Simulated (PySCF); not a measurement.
**How the method moves the HOMO and LUMO of `C/C=C/CNC`**

Species: C5H11N.
Structure used (PBE0-D3(BJ)/def2-SVP), in Å, numbered top down from 1:
```xyz
17
C5H11N angstrom
C      2.7899    0.0459    0.7203
C      1.5758   -0.5182    0.0608
C      0.4548    0.1571   -0.2122
C     -0.7645   -0.4414   -0.8555
N     -1.9656   -0.4480   -0.0410
C     -2.5484    0.8446    0.2211
H      3.6746   -0.0381    0.0669
H      3.0338   -0.5034    1.6452
H      2.6565    1.1070    0.9780
H      1.6239   -1.5785   -0.2253
H      0.4005    1.2182    0.0658
H     -0.5376   -1.4781   -1.1574
H     -1.0017    0.1042   -1.7873
H     -1.7806   -0.9377    0.8312
H     -2.8250    1.3241   -0.7327
H     -3.4767    0.7239    0.8006
H     -1.9043    1.5628    0.7723
```

Basis pcSseg-1 throughout (PySCF), one geometry. Geometry: PBE0-D3(BJ)/def2-SVP, one conformer, isolated molecule.

Task: How do the orbital energies, the gap and the dipole change with the method?

Result: 
| method | kind | HOMO (eV) | LUMO (eV) | gap (eV) | μ (D) | SCF cycles |
| --- | --- | --- | --- | --- | --- | --- |
| BLYP | GGA | -4.64 | -0.41 | 4.23 | 1.06 | 15 |
| OPBE | GGA | -4.75 | -0.43 | 4.33 | 1.07 | 15 |
| PBE | GGA | -4.76 | -0.56 | 4.20 | 1.09 | 15 |
| B97-D | GGA | -4.78 | -0.45 | 4.33 | 1.08 | 15 |
| LDA | LDA | -4.84 | -0.78 | 4.06 | 1.17 | 15 |
| BP86 | GGA | -4.87 | -0.65 | 4.22 | 1.10 | 16 |
| KT2 | GGA | -4.91 | -0.56 | 4.35 | 1.08 | 15 |
| KT3 | GGA | -4.93 | -0.50 | 4.43 | 1.03 | 15 |
| B97-2 | global hybrid | -5.92 | 0.41 | 6.33 | 1.15 | 12 |
| B3LYP | global hybrid | -5.93 | 0.24 | 6.17 | 1.14 | 13 |
| PBE0 | global hybrid | -6.17 | 0.46 | 6.63 | 1.17 | 13 |
| mPW1PW91 | global hybrid | -6.21 | 0.45 | 6.66 | 1.18 | 13 |
| BHandHLYP | global hybrid | -7.49 | 1.60 | 9.09 | 1.21 | 12 |
| CAM-B3LYP | range-separated hybrid | -7.55 | 1.62 | 9.17 | 1.20 | 12 |
| wB97X-D | range-separated hybrid | -8.06 | 2.26 | 10.32 | 1.21 | 13 |
| LC-wPBE | range-separated hybrid | -8.92 | 2.78 | 11.70 | 1.25 | 12 |
| HF | Hartree–Fock | -9.33 | 4.27 | 13.61 | 1.26 | 10 |

The HOMO spans 4.70 eV, from BLYP down to HF, and the gap runs from 4.06 eV (LDA) to 13.61 eV (HF). Over the methods BLYP (0 %), OPBE (0 %), PBE (0 %), B97-D (0 %), LDA (0 %), BP86 (0 %), KT2 (0 %), KT3 (0 %), B97-2 (21 %), B3LYP (20 %), PBE0 (25 %), mPW1PW91 (25 %), BHandHLYP (50 %), HF (100 %), a straight line through the gap against the share of exact exchange rises by 0.94 eV for each 10 % (correlation coefficient 0.999). The dipole ranges from 1.03 D (KT3) to 1.26 D (HF). This basis has no diffuse functions.

Cost: 14 timed runs behind this (inputs of 17 atoms) took 6.8 to 36 s of wall time each (median 24 s), on one thread (processor not recorded). Of these: HF/pcSseg-1 NMR shielding, 6.8 s; wB97X-D/pcSseg-1 NMR shielding, 20 s; OPBE/pcSseg-1 NMR shielding, 24 s; PBE0/pcSseg-1 NMR shielding, 24 s; BP86/pcSseg-1 NMR shielding, 25 s; B97-D/pcSseg-1 NMR shielding, 36 s. The times give a sense of scale, and aren't a controlled comparison.
